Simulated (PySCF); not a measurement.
Species: C4H3Cl.
Z-matrix (Å and degrees, PBE0-D3(BJ)/def2-SVP geometry), rows numbered from 1:
```
Cl
C   1  1.7406
C   2  1.3275  1  121.63
C   3  1.4367  2  152.40  1     0.21
C   4  1.3200  3   62.71  2   179.80
H   2  1.0894  1  114.94  3  -179.93
H   4  1.0871  3  148.22  5   179.96
H   5  1.0876  3  148.57  4  -179.82
```

Theory: MP2 and CCSD/aug-cc-pVDZ in PySCF, restricted Hartree–Fock reference, 9 core orbitals frozen, non-relativistic, gas phase, PBE0-D3(BJ)/def2-SVP geometry.

E(HF) = -612.61075 Eh.

Question: How large is the problem?

Answer: 146 basis functions and 44 electrons; 9 orbitals frozen, which leaves o = 13 correlated occupied and v = 124 virtual orbitals. That is o·v = 1612 singles and o·v(o·v + 1)/2 = 1300078 distinct closed-shell doubles amplitudes before symmetry; the costliest CCSD step grows as o²v⁴ = 4.0 × 10^10.

Question: What are the MP2 and CCSD correlation energies?

Answer: MP2 -0.6705 Eh and CCSD -0.7068 Eh, which gives totals of -613.28126 and -613.31759 Eh. That is 0.740 eV for each correlated electron at CCSD (1856 kJ/mol in all, 0.115 % of the total energy); MP2 gives 94.9 % of the CCSD value.

Question: What is the T1 diagnostic?

Answer: 0.0127, below the customary warning level of 0.02. It is the norm of the spatial-orbital singles amplitudes over the root of the number of correlated electrons, so the norm is 0.065.

Question: How does correlation change the dipole moment?

Answer: HF gives 4.18 D and CCSD (unrelaxed density) 3.53 D, a change of -0.65 D.

No triples correction and no basis-set extrapolation were made.

The job also held the EOM ionisation roots. The run took 84 s on one thread, x86-64 server (shared host).
